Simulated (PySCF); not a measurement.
**doublet [C2H2F2]+: levels of theory compared**

Aim: a comparison of 6 runs (UB3LYP/aug-cc-pVDZ, UM06-2X/aug-cc-pVDZ, UM06-L/aug-cc-pVDZ, UPBE0/aug-cc-pVDZ, USVWN5/aug-cc-pVDZ, UTPSS/aug-cc-pVDZ) of doublet [C2H2F2]+. Input form: a Python script.

Program for the calculation: PySCF 2.14.0.

1 further run of the same task is left out (set aside as unsound or not needed). Runs told in other sessions of the task aren't counted.

**1. The structure to begin with**

[C2H2F2]+: 6 atoms, total charge +1, spin state doublet. SMILES of the parent species: `C=C(F)F`. The coordinates come from a PBE0-D4/def2-TZVP relaxation. That shape belongs to the parent species and isn't relaxed for this state.

Bond lengths: C1–C2 1.315 Å, C2–F3 1.313 Å, C2–F4 1.313 Å, C1–H5 1.079 Å, C1–H6 1.079 Å. Angles: C1–C2–F3 125.2°, C1–C2–F4 125.2°, F3–C2–F4 109.6°, C2–C1–H5 119.7°, C2–C1–H6 119.7°, H5–C1–H6 120.6°.

**2. A single-point energy at UB3LYP/aug-cc-pVDZ (run 1)**

input.py reads:

```python
from pyscf import gto, dft

mol = gto.M(
    atom='''
C   -0.115900   0.471000  -0.544400
C    0.105000  -0.394600   0.420100
F   -0.454900  -0.363600   1.607600
F    0.919200  -1.422100   0.343000
H    0.394200   0.360600  -1.488400
H   -0.805600   1.284800  -0.384200
''',
    spin=1,
    max_memory=1860,
    verbose=3,
    charge=1,
    basis='aug-cc-pvdz',
)

mf = dft.UKS(mol)
mf.xc = 'b3lyp'
mf.grids.level = 5
mf.conv_tol = 1e-10
mf.kernel()
if not mf.converged:
    mf = mf.newton().run(mf.mo_coeff, mf.mo_occ)

e_final = mf.e_tot
print('E = %.10f Eh' % e_final)
```

Run with:

```
$ OMP_NUM_THREADS=1 python input.py
```

Standard output:

```text
converged SCF energy = -276.717453845062  <S^2> = 0.75199677  2S+1 = 2.0019958
E = -276.7174538451 Eh
```

Wall time 41 s (1 thread of Arm Neoverse V2, shared host); peak memory 0.59 GiB.

**3. A single-point energy at UM06-2X/aug-cc-pVDZ (run 2)**

start.xyz reads:

```xyz
6
C2H2F2
C     -0.115900     0.471000    -0.544400
C      0.105000    -0.394600     0.420100
F     -0.454900    -0.363600     1.607600
F      0.919200    -1.422100     0.343000
H      0.394200     0.360600    -1.488400
H     -0.805600     1.284800    -0.384200
```

input.py reads:

```python
from pyscf import gto, dft

mol = gto.M(
    atom='start.xyz',
    spin=1,
    basis='aug-cc-pvdz',
    verbose=3,
    charge=1,
    max_memory=1860,
)

mf = dft.UKS(mol, xc='m06-2x')
mf.conv_tol = 1e-10
mf.grids.level = 5
mf.kernel()
if not mf.converged:
    mf = mf.newton().run(mf.mo_coeff, mf.mo_occ)

e_tot = mf.e_tot
print('E(%s) = %.9f' % ('M06-2X', e_tot))
```

Run with:

```
$ OMP_NUM_THREADS=1 python input.py
```

Standard output:

```text
WARN: HOMO -0.274724150465264 >= LUMO -0.274724150465265

converged SCF energy = -276.61676132467  <S^2> = 0.75344071  2S+1 = 2.0034378
E(M06-2X) = -276.616761325
```

Wall time 97 s (1 thread of Arm Neoverse V2, shared host); peak memory 0.65 GiB.

Runs 3 to 4 aren't shown in full; the table further down has their settings and results.

**4. The energy at USVWN5/aug-cc-pVDZ (run 5)**

input.xyz reads:

```xyz
6
C2H2F2
C     -0.115900     0.471000    -0.544400
C      0.105000    -0.394600     0.420100
F     -0.454900    -0.363600     1.607600
F      0.919200    -1.422100     0.343000
H      0.394200     0.360600    -1.488400
H     -0.805600     1.284800    -0.384200
```

calc.py reads:

```python
from pyscf import gto, dft

molecule = gto.M(
    atom='input.xyz',
    max_memory=1860,
    verbose=4,
    spin=1,
    charge=1,
    basis='aug-cc-pvdz',
)

mf = dft.UKS(molecule, xc='svwn')
mf.grids.level = 5
mf.conv_tol = 1e-10
mf.kernel()
if not mf.converged:
    mf = mf.newton().run(mf.mo_coeff, mf.mo_occ)

etot = mf.e_tot
print(f'total energy: {etot:.8f} hartree')
```

Run with:

```
$ OMP_NUM_THREADS=1 python calc.py
```

Standard output:

```text
PySCF version 2.14.0

[... 106 lines left out ...]
converged SCF energy = -274.733235491514  <S^2> = 0.75101174  2S+1 = 2.0010115
total energy: -274.73323549 hartree
```

Wall time 26 s (1 thread of Arm Neoverse V2, shared host); peak memory 0.39 GiB.

**5. A single-point energy at UTPSS/aug-cc-pVDZ (run 6)**

geometry.xyz reads:

```xyz
6

C     -0.115900     0.471000    -0.544400
C      0.105000    -0.394600     0.420100
F     -0.454900    -0.363600     1.607600
F      0.919200    -1.422100     0.343000
H      0.394200     0.360600    -1.488400
H     -0.805600     1.284800    -0.384200
```

input.py reads:

```python
from pyscf import gto, dft

mol = gto.M(
    atom='geometry.xyz',
    charge=1,
    verbose=3,
    spin=1,
    max_memory=1860,
    basis='aug-cc-pvdz',
)

mf = dft.UKS(mol)
mf.xc = 'tpss'
mf.grids.level = 5
mf.conv_tol = 1e-10
mf.kernel()
if not mf.converged:
    mf = mf.newton().run(mf.mo_coeff, mf.mo_occ)

etot = mf.e_tot
print('E = %.10f Eh' % etot)
```

Run with:

```
$ OMP_NUM_THREADS=1 python input.py
```

Standard output:

```text
WARN: HOMO -0.289308918232972 >= LUMO -0.28930891823297

converged SCF energy = -276.756957549487  <S^2> = 0.75243371  2S+1 = 2.0024322
E = -276.7569575495 Eh
```

It took 96 s on 1 thread of Arm Neoverse V2, shared host; peak memory 0.65 GiB.

**6. The series**

```csv
run,level,energy (Eh),HOMO energy (eV),LUMO energy (eV),⟨S²⟩,wall time
1,UB3LYP/aug-cc-pVDZ,-276.717454,-16.84,-13.41,0.752,41 s
2,UM06-2X/aug-cc-pVDZ,-276.616761,-18.38,-11.91,0.753,97 s
3,UM06-L/aug-cc-pVDZ,-276.685099,-15.92,-13.78,0.753,95 s
4,UPBE0/aug-cc-pVDZ,-276.438492,-17.19,-13.01,0.753,38 s
5,USVWN5/aug-cc-pVDZ,-274.733235,-15.69,-14.60,0.751,26 s
6,UTPSS/aug-cc-pVDZ,-276.756958,-15.72,-13.91,0.752,96 s
```

**7. Outcome**

| quantity | value |
| --- | --- |
| run 6: total energy | -276.75696 Eh |
| run 6: HOMO energy (highest over α and β) | -15.72 eV |
| run 6: LUMO energy (lowest over α and β) | -13.91 eV |
| run 6: ⟨S²⟩ | 0.752 |

Totals of different functionals can't be ranked against each other. All runs together took 6.6 min, the longest 97 s.
